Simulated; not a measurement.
Nudged elastic band run: CH4BCl

Input file:

```yaml
crystal:
  periodic: [false, false, false]
  atoms:
    - { symbol: B, position_ang: [0.217915, -0.058371, -0.040988] }
    - { symbol: Cl, position_ang: [0.562791, 0.522917, 1.579003] }
    - { symbol: H, position_ang: [1.142205, -0.537406, -0.631047] }
    - { symbol: C, position_ang: [-1.205091, 0.027186, -0.657322] }
    - { symbol: H, position_ang: [-1.567176, -0.997233, -0.818564] }
    - { symbol: H, position_ang: [-1.934307, 0.564789, -0.049665] }
    - { symbol: H, position_ang: [-1.154636, 0.478118, -1.655116] }
basis:
  gaussian: { orbitals: def2-SVP }
hamiltonian:
  xc: { name: BHLYP }
neb:
  order_check: false
  images: 5
  f_tol: 0.05
  max_iterations: 60
  final_atoms:
    - { symbol: B, position_ang: [-0.37626011, 0.00605571, -0.20342099] }
    - { symbol: Cl, position_ang: [2.55099011, 0.10425704, 1.6793356] }
    - { symbol: H, position_ang: [1.44605478, 0.06524113, 0.97495994] }
    - { symbol: C, position_ang: [-1.65534366, -0.036078, -1.02944314] }
    - { symbol: H, position_ang: [-1.96294584, -1.07836721, -1.18642518] }
    - { symbol: H, position_ang: [-2.45687727, 0.49982144, -0.50398071] }
    - { symbol: H, position_ang: [-1.48391701, 0.43906989, -2.00472452] }
  initial_path:
    images:
      - { positions_ang: [[0.217915, -0.058371, -0.040988], [0.562791, 0.522917, 1.579003], [1.142205, -0.537406, -0.631047], [-1.205091, 0.027186, -0.657322], [-1.567176, -0.997233, -0.818564], [-1.934307, 0.564789, -0.049665], [-1.154636, 0.478118, -1.655116]] }
      - { positions_ang: [[0.14625128, -0.03486665, -0.02910806], [0.77942003, 0.33719539, 1.60647877], [1.2192399, -0.32029752, -0.49220713], [-1.26668642, 0.01220482, -0.70227342], [-1.67400739, -0.99686424, -0.75481062], [-1.97093844, 0.642296, -0.17256993], [-1.17157796, 0.36033221, -1.72920861]] }
      - { positions_ang: [[0.07458756, -0.0113623, -0.01722811], [0.99604907, 0.15147377, 1.63395453], [1.29627479, -0.10318905, -0.35336726], [-1.32828184, -0.00277636, -0.74722485], [-1.78083879, -0.99649547, -0.69105723], [-2.00756988, 0.719803, -0.29547486], [-1.18851991, 0.24254641, -1.80330122]] }
      - { positions_ang: [[0.00292385, 0.01214205, -0.00534817], [1.2126781, -0.03424784, 1.6614303], [1.37330969, 0.11391943, -0.21452739], [-1.38987726, -0.01775754, -0.79217627], [-1.88767018, -0.99612671, -0.62730385], [-2.04420133, 0.79731, -0.41837979], [-1.20546187, 0.12476062, -1.87739383]] }
      - { positions_ang: [[-0.12347081, 0.01011327, -0.07137244], [1.6587821, 0.01192045, 1.66739873], [1.39755805, 0.09769333, 0.18196838], [-1.47836606, -0.02386436, -0.87126523], [-1.91276207, -1.02354021, -0.81367763], [-2.18175997, 0.69814714, -0.44691343], [-1.29828025, 0.22953038, -1.91983739]] }
      - { positions_ang: [[-0.24986546, 0.00808449, -0.13739671], [2.10488611, 0.05808874, 1.67336717], [1.42180642, 0.08146723, 0.57846416], [-1.56685486, -0.02997118, -0.95035419], [-1.93785395, -1.05095371, -1.0000514], [-2.31931862, 0.59898429, -0.47544707], [-1.39109863, 0.33430013, -1.96228096]] }
      - { positions_ang: [[-0.37626011, 0.00605571, -0.20342099], [2.55099011, 0.10425704, 1.6793356], [1.44605478, 0.06524113, 0.97495994], [-1.65534366, -0.036078, -1.02944314], [-1.96294584, -1.07836721, -1.18642518], [-2.45687727, 0.49982144, -0.50398071], [-1.48391701, 0.43906989, -2.00472452]] }
```

Run as:

```bash
$ dft run input.yaml --threads 1 --pin off --max-ram 2048MiB --backend cpu --events-out ev --progress --plain --runs-dir out
```

Output, in part (warnings, iteration lines, the closing report on the highest movable image, with atoms numbered from 0):

```
NEB end point (image 0): max|allowed force component| = 1.679e-2 eV/Å (the criterion of neb.relax_end_points is 1.000e-2)
NEB end point (image 6): max|allowed force component| = 2.442e-2 eV/Å (the criterion of neb.relax_end_points is 1.000e-2)
NEB iter   1: max|band force component| = 4.710e0 eV/Å  barrier→ = 5.6339 eV  barrier← = 1.3916 eV  Δτ_max = 0.1997 Å  (164 SCF iters)
NEB iter   2: max|band force component| = 1.677e0 eV/Å  barrier→ = 4.6394 eV  barrier← = 0.3971 eV  Δτ_max = 0.2000 Å  (145 SCF iters)
NEB iter   3: max|band force component| = 3.459e0 eV/Å  barrier→ = 4.4888 eV  barrier← = 0.2465 eV  Δτ_max = 0.1014 Å  (140 SCF iters)
NEB iter   4: max|band force component| = 1.149e0 eV/Å  barrier→ = 4.4570 eV  barrier← = 0.2147 eV  Δτ_max = 0.1175 Å  (136 SCF iters)
NEB iter   5: max|band force component| = 3.373e-1 eV/Å  barrier→ = 4.4525 eV  barrier← = 0.2101 eV  CI = image 4  Δτ_max = 0.1952 Å  (145 SCF iters)
NEB iter   6: max|band force component| = 7.652e-1 eV/Å  barrier→ = 4.4496 eV  barrier← = 0.2072 eV  CI = image 4  Δτ_max = 0.1022 Å  (147 SCF iters)
NEB iter   7: max|band force component| = 4.209e-1 eV/Å  barrier→ = 4.4181 eV  barrier← = 0.1757 eV  CI = image 4  Δτ_max = 0.2000 Å  (141 SCF iters)
NEB iter   8: max|band force component| = 6.619e-1 eV/Å  barrier→ = 4.3807 eV  barrier← = 0.1384 eV  CI = image 4  Δτ_max = 0.1015 Å  (140 SCF iters)
NEB iter   9: max|band force component| = 3.815e-1 eV/Å  barrier→ = 4.3606 eV  barrier← = 0.1182 eV  CI = image 4  Δτ_max = 0.1015 Å  (138 SCF iters)
NEB iter  10: max|band force component| = 2.862e-1 eV/Å  barrier→ = 4.3436 eV  barrier← = 0.1012 eV  CI = image 4  Δτ_max = 0.0993 Å  (134 SCF iters)
NEB iter  11: max|band force component| = 4.335e-1 eV/Å  barrier→ = 4.3352 eV  barrier← = 0.0929 eV  CI = image 4  Δτ_max = 0.0502 Å  (134 SCF iters)
NEB iter  12: max|band force component| = 1.090e-1 eV/Å  barrier→ = 4.3348 eV  barrier← = 0.0924 eV  CI = image 4  Δτ_max = 0.0710 Å  (134 SCF iters)
NEB iter  13: max|band force component| = 2.313e-1 eV/Å  barrier→ = 4.3347 eV  barrier← = 0.0924 eV  CI = image 4  Δτ_max = 0.0359 Å  (130 SCF iters)
NEB iter  14: max|band force component| = 5.134e-2 eV/Å  barrier→ = 4.3347 eV  barrier← = 0.0923 eV  CI = image 4  Δτ_max = 0.0156 Å  (117 SCF iters)
NEB iter  15: max|band force component| = 3.548e-2 eV/Å  barrier→ = 4.3346 eV  barrier← = 0.0922 eV  CI = image 4  Δτ_max = 0.0000 Å  (236 SCF iters)
Total energy: -14291.69690432 eV, -525.2101739737 hartree
Atom 0 at     0.138050     0.012705    -0.787208 Å, force    -0.001268     0.008305     0.008005 eV/Å
Atom 1 at     1.313468     0.039009     1.790419 Å, force    -0.001869    -0.001120    -0.005609 eV/Å
Atom 2 at     1.235385     0.034561     0.372564 Å, force     0.001135    -0.004389    -0.000518 eV/Å
Atom 3 at    -1.377277    -0.012502    -0.896439 Å, force     0.001054    -0.000866    -0.000784 eV/Å
Atom 4 at    -1.742732    -1.015133    -0.637475 Å, force     0.001096     0.000275     0.002426 eV/Å
Atom 5 at    -1.814395     0.711305    -0.197208 Å, force    -0.000283     0.000378    -0.002699 eV/Å
Atom 6 at    -1.690797     0.230054    -1.918352 Å, force     0.000134    -0.002583    -0.000820 eV/Å
Dipole moment:    -0.735872    -0.015450    -0.616995 e Å
```

It converged. Neighbouring images differ by up to 2.5 eV, so the band resolves the path poorly. A vibrational analysis at the climbing image gives one clearly imaginary mode, 345i cm⁻¹: a first-order saddle point. The orbitals stay closed-shell, which can raise the energy where a bond breaks towards radicals; this wasn't checked here.

Final band (atoms are numbered from 1 in the order of the input):

| image | path coordinate (Å) | energy (kJ/mol) | B1–Cl2 (Å) | B1–H3 (Å) | Cl2–H3 (Å) |
| --- | --- | --- | --- | --- | --- |
| 0 | 0.00 | 0.0 | 1.76 | 1.20 | 2.52 |
| 1 | 0.60 | 0.9 | 1.76 | 1.20 | 2.51 |
| 2 | 1.20 | 95.6 | 1.92 | 1.16 | 2.16 |
| 3 | 1.81 | 340.1 | 2.45 | 1.20 | 1.87 |
| 4 | 2.41 | 418.2 | 2.83 | 1.60 | 1.42 |
| 5 | 3.40 | 412.1 | 3.31 | 2.06 | 1.32 |
| 6 | 4.40 | 409.3 | 3.48 | 2.17 | 1.31 |

The run took 48 s on 1 thread of AMD EPYC 9R45 96-Core Processor (Zen 5) (shared host), peak memory 0.14 GiB.
